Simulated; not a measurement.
Born–Oppenheimer molecular dynamics of C$_{2}$H$_{2}$N$_{2}$ (6 atoms, charge 0, multiplicity 1). It starts from a relaxed structure.

All numbers below come from an electronic-structure code, RKS PBE0-D4/def2-SVP.

```
ensemble        : NVT, Langevin thermostat
time step       : 1 fs
steps asked     : 250
set temperature : 200 K
friction        : 0.005 /fs
seed            : 155263
```

Frames 1 fs apart, positions in Å, forces in eV/Å.

Velocities at 80.0 fs (Å/ps):

```
C -2.02 -0.47 -0.63
N -0.42 3.64 4.44
C -1.72 -1.09 -4.43
N 0.96 1.15 -3.58
H 0.32 11.44 -3.23
H -10.02 4.38 8.27
```

```xyz
6
Properties=species:S:1:pos:R:3:forces:R:3 time_fs=80.0 energy_less_start_eV=0.063 T=90
C -0.636 0.815 -0.109 -0.80 0.37 -0.20
N -0.634 -0.438 0.083 -0.51 0.46 -0.14
C 0.480 -1.126 0.149 -0.36 -0.18 0.15
N 1.313 -1.918 0.227 1.36 -0.88 0.08
H 0.264 1.445 -0.212 -0.05 -0.06 0.02
H -1.640 1.262 -0.211 0.36 0.28 0.09
6
Properties=species:S:1:pos:R:3:forces:R:3 time_fs=81.0 energy_less_start_eV=0.063 T=93
C -0.638 0.814 -0.109 -0.78 0.88 -0.21
N -0.634 -0.434 0.087 -0.47 0.21 -0.14
C 0.478 -1.127 0.145 -0.24 -0.27 0.19
N 1.315 -1.917 0.224 1.20 -0.74 0.04
H 0.265 1.457 -0.215 -0.27 -0.25 0.02
H -1.649 1.268 -0.201 0.56 0.17 0.10
6
Properties=species:S:1:pos:R:3:forces:R:3 time_fs=82.0 energy_less_start_eV=0.059 T=102
C -0.641 0.815 -0.109 -0.66 1.25 -0.20
N -0.635 -0.430 0.092 -0.42 -0.03 -0.15
C 0.476 -1.127 0.141 0.00 -0.44 0.24
N 1.317 -1.917 0.220 0.90 -0.49 0.01
H 0.263 1.466 -0.218 -0.40 -0.40 0.02
H -1.651 1.276 -0.189 0.59 0.11 0.08
6
Properties=species:S:1:pos:R:3:forces:R:3 time_fs=83.0 energy_less_start_eV=0.051 T=121
C -0.644 0.816 -0.110 -0.45 1.42 -0.13
N -0.636 -0.426 0.097 -0.34 -0.25 -0.15
C 0.474 -1.129 0.138 0.20 -0.59 0.27
N 1.321 -1.917 0.217 0.57 -0.21 -0.03
H 0.259 1.472 -0.220 -0.43 -0.46 0.00
H -1.648 1.285 -0.175 0.44 0.10 0.05
6
Properties=species:S:1:pos:R:3:forces:R:3 time_fs=84.0 energy_less_start_eV=0.040 T=133
C -0.648 0.819 -0.111 -0.25 1.34 -0.02
N -0.638 -0.421 0.102 -0.25 -0.45 -0.17
C 0.473 -1.130 0.135 0.31 -0.65 0.30
N 1.324 -1.918 0.213 0.30 0.00 -0.07
H 0.250 1.474 -0.220 -0.29 -0.39 -0.05
H -1.641 1.294 -0.159 0.18 0.15 0.01
6
Properties=species:S:1:pos:R:3:forces:R:3 time_fs=85.0 energy_less_start_eV=0.031 T=162
C -0.652 0.823 -0.112 -0.15 1.05 0.13
N -0.639 -0.416 0.106 -0.13 -0.61 -0.20
C 0.472 -1.133 0.133 0.30 -0.57 0.30
N 1.328 -1.918 0.209 0.11 0.14 -0.09
H 0.237 1.473 -0.219 0.00 -0.22 -0.13
H -1.633 1.305 -0.144 -0.12 0.21 -0.03
6
Properties=species:S:1:pos:R:3:forces:R:3 time_fs=86.0 energy_less_start_eV=0.030 T=155
C -0.657 0.828 -0.113 -0.13 0.66 0.29
N -0.641 -0.412 0.111 0.01 -0.71 -0.23
C 0.472 -1.136 0.131 0.14 -0.37 0.29
N 1.332 -1.918 0.206 0.02 0.17 -0.10
H 0.225 1.469 -0.218 0.32 0.00 -0.21
H -1.626 1.318 -0.127 -0.36 0.24 -0.06
6
Properties=species:S:1:pos:R:3:forces:R:3 time_fs=87.0 energy_less_start_eV=0.032 T=140
C -0.661 0.834 -0.114 -0.17 0.32 0.43
N -0.643 -0.408 0.115 0.14 -0.75 -0.26
C 0.472 -1.140 0.129 -0.11 -0.07 0.27
N 1.335 -1.918 0.202 0.02 0.13 -0.09
H 0.216 1.467 -0.219 0.55 0.17 -0.27
H -1.625 1.332 -0.111 -0.43 0.20 -0.08
6
Properties=species:S:1:pos:R:3:forces:R:3 time_fs=88.0 energy_less_start_eV=0.033 T=133
C -0.665 0.839 -0.114 -0.21 0.08 0.53
N -0.645 -0.405 0.118 0.24 -0.70 -0.30
C 0.472 -1.145 0.127 -0.39 0.24 0.25
N 1.339 -1.917 0.199 0.07 0.05 -0.09
H 0.213 1.465 -0.222 0.62 0.24 -0.31
H -1.627 1.349 -0.097 -0.33 0.08 -0.09
6
Properties=species:S:1:pos:R:3:forces:R:3 time_fs=89.0 energy_less_start_eV=0.032 T=136
C -0.669 0.845 -0.113 -0.12 -0.08 0.59
N -0.646 -0.403 0.122 0.30 -0.53 -0.33
C 0.473 -1.149 0.125 -0.63 0.52 0.22
N 1.342 -1.917 0.195 0.13 -0.03 -0.08
H 0.216 1.466 -0.229 0.49 0.19 -0.30
H -1.631 1.367 -0.084 -0.16 -0.06 -0.10
6
Properties=species:S:1:pos:R:3:forces:R:3 time_fs=90.0 energy_less_start_eV=0.033 T=138
C -0.674 0.851 -0.112 0.14 -0.17 0.61
N -0.647 -0.401 0.125 0.32 -0.31 -0.35
C 0.473 -1.152 0.123 -0.76 0.70 0.19
N 1.346 -1.916 0.191 0.12 -0.05 -0.08
H 0.225 1.468 -0.241 0.16 0.02 -0.26
H -1.637 1.383 -0.072 0.02 -0.20 -0.10
6
Properties=species:S:1:pos:R:3:forces:R:3 time_fs=91.0 energy_less_start_eV=0.039 T=128
C -0.678 0.857 -0.111 0.48 -0.21 0.58
N -0.648 -0.400 0.128 0.30 -0.06 -0.37
C 0.471 -1.155 0.122 -0.76 0.77 0.17
N 1.349 -1.915 0.187 0.03 0.00 -0.08
H 0.236 1.471 -0.256 -0.24 -0.18 -0.19
H -1.643 1.396 -0.061 0.19 -0.31 -0.11
```

Of the whole run (250 fs, mean temperature of the second half 157 K): The mean temperature of the second half is 22 % below the set value. A run of 0.25 ps of so small a system gives no equilibrium averages.

Time of the run: 8 min on 1 thread of Intel(R) Xeon(R) Processor @ 2.70GHz, with other jobs on the host, peak memory 0.12 GiB.
